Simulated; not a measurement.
# Rock-salt YN

Computed with PBEsol (plane waves, PAW).

Settings: plane-wave cutoff 520 eV, 24×24×24 k mesh, perturbation theory, scalar-relativistic PAW data made under PBE.

Cell: measured lattice: a = 4.8770 Å, b = 4.8770 Å, c = 4.8770 Å, α = 90.00°, β = 90.00°, γ = 90.00°.

```
Item                Value
---------------  --------
TO(Γ) frequency  171 cm⁻¹
```

Note: the cell isn't this level's own, so it is under some stress, which shifts stiffness and frequencies.

It cost around 18 core-minutes (rough) of CPU time.
